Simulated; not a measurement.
Wavefunction ladder for C₃H₃F₃, SMILES `F[C@H]1[C@H](F)[C@H]1F`

Z-matrix (Å, degrees):
```
C
C 1 1.505
F 1 1.351 2 119.6
C 1 1.487 2 59.6 3 -106.5
H 1 1.085 2 117.0 3 143.6
F 2 1.351 1 119.6 3 -0.0
H 2 1.085 1 117.0 3 -143.6
F 4 1.356 1 120.1 2 -109.9
H 4 1.086 1 115.9 2 106.5
```

The species carries charge 0 and has multiplicity 1. The geometry is a stationary point of PBE0-D4/def2-TZVP. Frozen core, restricted reference. CBS rows extrapolate triple and quadruple zeta; past MP2 they add the triple-zeta difference.

| basis | HF (Eh) | MP2 corr. | CCSD corr. | (T) | CCSD(T) total |
| --- | --- | --- | --- | --- | --- |
| def2-SVP | ? | ? | -0.97525 | ? | ? |
| def2-TZVPP | -413.77071 | -1.22240 | -1.24295 | -0.04335 | -415.05701 |
| def2-QZVPP | -413.78862 | -1.32642 | – | – | – |
| CBS(def2) | -413.79109 | ? | -1.42402 | as TZ | ? |

(1) Fill in the withheld values. (An estimate is asked.)

## Answers

(1) The calculation gave: def2-SVP HF (Eh): -413.26530; def2-SVP MP2 corr.: -0.94207; def2-SVP (T): -0.02283; def2-SVP CCSD(T) total: -414.26338; CBS(def2) MP2 corr.: -1.40347; CBS(def2) CCSD(T) total: -415.25846.

Wall times of runs on this molecule (9 atoms): PBE0-D4/def2-SVP single point, 0.75 s; CCSD(T)/def2-SVP single point, 5.5 s; PBE0-D4/def2-TZVP relaxation, 18 s; CCSD(T)/def2-TZVPP single point, 2.5 min. They ran on 4 threads of Arm Neoverse V1. The hosts were shared with other jobs. The program was a development build.
